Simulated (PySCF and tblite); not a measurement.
Results of a calculation; reference values are marked as such.
C₄H₁₀O, numbered as in [CH3:1][CH2:2][CH2:3][CH2:4][OH:5]. Conformers came from 150 starts (ETKDG and KDG, MMFF94s, GFN2-xTB); geometries are PBE0-D3(BJ)/def2-SVP. Weights use PBE0-D3(BJ)/def2-TZVP (IEF-PCM, chloroform) energies plus GFN2-xTB zero-point and thermal terms (modes under about 100 cm⁻¹ blended into free rotors). Symmetry numbers and mirror images are counted. Conformers within 3 kcal/mol (GFN2-xTB free energy) were kept, 8 at most. GIAO shieldings: wB97X-D/pcSseg-1 (IEF-PCM, chloroform). Shifts are against TMS (¹H), TMS (¹³C) at the same level. (PySCF 2.14, tblite 0.8.)

Torsions listed: C1–C2–C3–C4, C2–C3–C4–O5, C3–C4–O5–H5. Of a mirror pair one member is shown.

| conformer | shape | point group | mirror pair | ΔE(DFT) | Δ(G−E) at 180 K | δ C3 (ppm) |
| --- | --- | --- | --- | --- | --- | --- |
| 1 | 180°, -178°, -60° | C1 | yes | 0.00 | 0.00 | 40.3 |
| 2 | -179°, -62°, 66° | C1 | yes | 0.02 | 0.03 | 37.9 |
| 3 | -176°, 58°, 61° | C1 | yes | 0.06 | 0.08 | 39.2 |
| 4 | 64°, 55°, 59° | C1 | yes | 0.45 | 0.13 | 36.0 |
| 5 | 61°, 59°, -64° | C1 | yes | 0.55 | 0.11 | 34.4 |
| 6 | -65°, 180°, 59° | C1 | yes | 0.61 | 0.07 | 37.7 |
| 7 | -65°, -174°, -60° | C1 | yes | 0.75 | 0.08 | 37.6 |
| 8 | -69°, 65°, 57° | C1 | yes | 1.58 | 0.28 | 37.0 |

Energies in kcal/mol; the thermal term leaves out symmetry numbers and mirror images.

(1) Work out the weights at 180 K and the ¹³C shift of C3 under fast exchange.

For its torsions the set is small; conformers may be missing.

Answers

(1) RT = 0.358 kcal/mol. Each conformer gets RT ln(σ/g), with σ the rotational symmetry number and g = 2 for a mirror pair: 1: σ = 1, g = 2, G = 0.00 + 0.00 − 0.25 = -0.25, 0.00 above the lowest, exp(−ΔG/RT) = 1.000; 2: σ = 1, g = 2, G = 0.02 + 0.03 − 0.25 = -0.20, 0.05 above the lowest, exp(−ΔG/RT) = 0.877; 3: σ = 1, g = 2, G = 0.06 + 0.08 − 0.25 = -0.11, 0.13 above the lowest, exp(−ΔG/RT) = 0.687; 4: σ = 1, g = 2, G = 0.45 + 0.13 − 0.25 = 0.33, 0.57 above the lowest, exp(−ΔG/RT) = 0.201; 5: σ = 1, g = 2, G = 0.55 + 0.11 − 0.25 = 0.41, 0.66 above the lowest, exp(−ΔG/RT) = 0.158; 6: σ = 1, g = 2, G = 0.61 + 0.07 − 0.25 = 0.43, 0.68 above the lowest, exp(−ΔG/RT) = 0.150; 7: σ = 1, g = 2, G = 0.75 + 0.08 − 0.25 = 0.58, 0.83 above the lowest, exp(−ΔG/RT) = 0.098; 8: σ = 1, g = 2, G = 1.58 + 0.28 − 0.25 = 1.61, 1.86 above the lowest, exp(−ΔG/RT) = 0.006. The sum is 3.176, so the weights are 31.5, 27.6, 21.6, 6.3, 5.0, 4.7, 3.1, 0.2 %. The averaged shift is 38.6 ppm. At 298.15 K it is 38.3 ppm. At 298.15 K the leading conformer alone gives 40.3 ppm and bare DFT energies give 38.1 ppm.

Run time: the run behind this (15 atoms in its input) needed 4.1 min (wall time) on one thread of Arm Neoverse V2. The host was shared with other jobs, which can slow a run.
